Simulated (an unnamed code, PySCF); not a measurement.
Species: C6H11, net charge 0, doublet state. It need not be the lowest isomer of its formula. 
Structure (B3LYP-D3(BJ)/def2-TZVP (unnamed code) minimum search):
```xyz
17

C      2.2594    -0.3517    -1.0017
C      1.4301     0.4297    -0.0503
C      0.4100    -0.2041     0.8386
C     -1.0142     0.0622     0.3877
C     -1.8516     0.7913     1.1202
C     -1.4083    -0.5291    -0.9349
H      3.1172     0.2202    -1.3595
H      1.6906    -0.6617    -1.8927
H      2.6295    -1.2754    -0.5445
H      1.4329     1.5118    -0.1116
H      0.5770    -1.2870     0.8685
H      0.5193     0.1656     1.8638
H     -2.8649     0.9909     0.7934
H     -1.5513     1.2121     2.0721
H     -2.4496    -0.3164    -1.1748
H     -1.2691    -1.6145    -0.9314
H     -0.7837    -0.1349    -1.7409
```
Charge 0, spin multiplicity 2.


Wanted: enthalpy of formation at 298 K (from the atomisation energy, B3LYP-D3(BJ)/def2-TZVP harmonic zero-point and thermal terms from PySCF, and the atoms' enthalpies of formation in the G2/97 table; no spin-orbit terms, and no core term in the frozen-core levels), in kcal/mol. Valence correlation only, unless marked. UHF or UKS for open shells. Spin-orbit coupling is left out. No relativistic terms. The coupled-cluster limit lacks core correlation, which all-electron functionals hold. Basis-set limits of correlation are two-point, X^-3; Hartree-Fock from the larger set. The bracket is a focal-point correction in the basis named.

```
level                                                     program  enthalpy of formation at 298 K (kcal/mol)
-------------------------------------------------  --------------  -----------------------------------------
PBE-D3(BJ)/def2-TZVPD                             unnamed + dftd3                                       -2.3
PBE-D4/def2-TZVPD                                 unnamed + dftd4                                       -1.7
r2SCAN-D3(BJ)/def2-TZVPD                          unnamed + dftd3                                       26.6
PBE0/def2-TZVP                                            unnamed                                       25.4
r2SCANh-D4/def2-TZVPD                             unnamed + dftd4                                       33.2
CAM-B3LYP-D4/def2-TZVPD                           unnamed + dftd4                                       26.2
B2GP-PLYP-D4/def2-TZVPD                           unnamed + dftd4                                       53.4
MP2/STO-3G                                                unnamed                                       -2.5
SCS-MP2/STO-3G                                            unnamed                                      -11.7
SCS-MP2/6-31G*                                            unnamed                                      167.0
SCS-MP2/cc-pVTZ                                           unnamed                                       62.2
CCSD/cc-pVDZ                                              unnamed                                      159.9
CCSD(T)/STO-3G                                            unnamed                                      -36.1
CCSD(T)/6-31G                                             unnamed                                      233.5
RI-MP2/CBS(cc-pVTZ,cc-pVQZ)+[CCSD(T)-MP2]/cc-pVTZ         unnamed                                       36.4
```
